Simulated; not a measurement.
in.yaml

```yaml
crystal:
  periodic: [false, false, false]
  atoms:
    - {symbol: Si, position_ang: [0.000000, 0.000000, 0.000000]}
    - {symbol: Li, position_ang: [0.000000, 0.000000, 1.993000]}
basis:
  gaussian: {orbitals: def2-SVPD, point_charges: [{charge: 1.00, position_ang: [3.697, 0.323, -0.215]}]}
magnetization: {spin_polarized: false, initial_magnetization: 1}
correlation: {method: ccsdt, electrons: outside_noble_gas}
scf: {lower_state_search: light}
output: {forces: true}
```

```sh
$ dft run in.yaml --threads 1 --pin off --events-out ev --progress --plain --max-ram 2393MiB
```

Log:

```
597 factors; integrals over basis functions are off by at most 2.4e-7 eV
mean field evaluation 1: about -8059.3027 eV, gradient 5.3e0 eV
mean field evaluation 2: about -8059.3313 eV, gradient 5.4e0 eV
mean field evaluation 4: about -8059.6680 eV, gradient 4.9e-1 eV
mean field evaluation 8: about -8059.6738 eV, gradient 2.2e-1 eV
mean field evaluation 16: about -8059.5935 eV, gradient 1.8e0 eV
mean field evaluation 32: about -8059.6264 eV, gradient 1.1e0 eV
mean field evaluation 64: about -8059.6696 eV, gradient 2.4e-1 eV
mean field evaluation 96: about -8059.6747 eV, gradient 1.7e-1 eV
mean field evaluation 128: about -8059.6749 eV, gradient 1.3e-1 eV
mean field evaluation 160: about -8059.2453 eV, gradient 1.3e0 eV
...
cycle  36  -2.62976878 eV  change   -2.0e-8 eV  update   7.7e-7
cycle  37  -2.62976877 eV  change    5.4e-9 eV  update   7.6e-7
cycle   1  -2.62976874 eV  update   7.5e-7
cycle   2  -2.62976877 eV  change   -3.1e-8 eV  update   7.7e-7
cycle   3  -2.62976881 eV  change   -4.3e-8 eV  update   7.2e-7
cycle   4  -2.62976886 eV  change   -4.8e-8 eV  update   6.4e-7
cycle   5  -2.62976886 eV  change    4.0e-9 eV  update   5.0e-7
cycle   6  -2.62976864 eV  change    2.2e-7 eV  update   3.6e-7
cycle   7  -2.62976839 eV  change    2.6e-7 eV  update   2.6e-7
cycle   8  -2.62976832 eV  change    6.4e-8 eV  update   1.8e-7
the calculation of the forces begins
Total energy: -8062.30531639 eV, -296.2842555503 hartree
Atom 0 at     0.000000     0.000000     0.000000 Å, force     0.975255     0.085206    -3.828840 eV/Å
Atom 1 at     0.000000     0.000000     1.993000 Å, force     0.060019     0.005244     3.736277 eV/Å
Dipole moment:    -0.922861    -0.080629     1.062711 e Å
```

Forces (eV/Å):
```
Si   0.975  0.085 -3.829
Li   0.060  0.005  3.736
```

Ran on 1 thread of Arm Neoverse V1, shared host: 33 s wall, 0.2 GiB peak host memory.
